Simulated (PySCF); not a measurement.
Compound: C₄H₆N (doublet state).
Numbering: `[CH:1]#[C:2][C@H:3]([CH3:4])[NH:5]` (hydrogens: H6 on C1; H7 on C3; H8, H9, H10 on C4; H11 on N5)

Geometry (GFN2-xTB, Å), atoms numbered from 1 in this order:
```xyz
11
C4H6N angstrom
C     -1.532    1.705    0.252
C     -0.686    0.915   -0.059
C      0.425    0.022   -0.356
C      0.103   -1.437    0.038
N      1.675    0.399    0.147
H     -2.300    2.373    0.507
H      0.542    0.008   -1.463
H     -0.769   -1.791   -0.505
H     -0.095   -1.482    1.106
H      0.961   -2.062   -0.188
H      1.682    1.354    0.496
```

The hyperfine couplings belong to this conformer and change with its torsions.

Method used: PySCF, UKS B3LYP, pcH-1 on C H N, non-relativistic, mean-field spin-orbit, GIAO. The structure is a single GFN2-xTB conformer in the gas phase; no vibrational or solvent corrections. A GFN2-xTB geometry isn't a minimum of the functional, and hyperfine couplings can be far from their values at a DFT geometry. The SCF solution wasn't tested for stability.

Mulliken spin populations: C1 -0.006, C2 +0.014, C3 -0.070, C4 +0.036, N5 +0.965, H6 0.000, H7 +0.088, H8 +0.004, H9 +0.005, H10 -0.004, H11 -0.032.

Question: Give the computed dipolar 1H tensors of H6, H7, H8, H9, H10.

Answer: 
| atom | position | distance from N5 (Å) | T1 (MHz) | T2 | T3 |
| --- | --- | --- | --- | --- | --- |
| H6 | 4 bonds from N5 | 4.45 | -0.92 | -0.57 | 1.49 |
| H7 | 2 bonds from N5 | 2.01 | -8.13 | -2.97 | 11.10 |
| H8 | 3 bonds from N5 | 3.35 | -3.45 | -1.83 | 5.28 |
| H9 | 3 bonds from N5 | 2.75 | -4.87 | -2.52 | 7.39 |
| H10 | 3 bonds from N5 | 2.58 | -4.62 | -3.13 | 7.75 |

Question: Estimate them with point dipoles: put each population ρk at its nucleus, leave out the nucleus itself and the atom bound to it, and sum T = Σ [ρk/(2S)]·C·(3 n nᵀ − 1)/r³ with C = μ0 gₑ μB g_N μN/(4π h) = 79.06 MHz Å³.

Answer: 
```csv
atom,T1 (MHz),T2,T3,"T3, computed",difference in T3 (%)
H6,-0.93,-0.89,1.81,1.49,+22
H7,-9.51,-8.85,18.36,11.10,+65
H8,-2.12,-1.43,3.55,5.28,-33
H9,-3.47,-3.20,6.67,7.39,-10
H10,-4.37,-3.84,8.21,7.75,+6
```

In T3 the estimate is closest for H10 (+6 %, 2.58 Å from N5) and worst for H7 (+65 %, 2.01 Å).

Question: If all the spin sat on N5, T∥ = 2C/r³. What distance does the computed T3 of H10 then imply?

Answer: r = (2 × 79.06/7.75)^(1/3) = 2.73 Å, against 2.58 Å in the structure.

Timing: the PySCF run behind this (11 atoms in its input) needed 29 s on one thread of Arm Neoverse V1, with a peak memory of 0.64 GiB. The host was shared with other jobs.
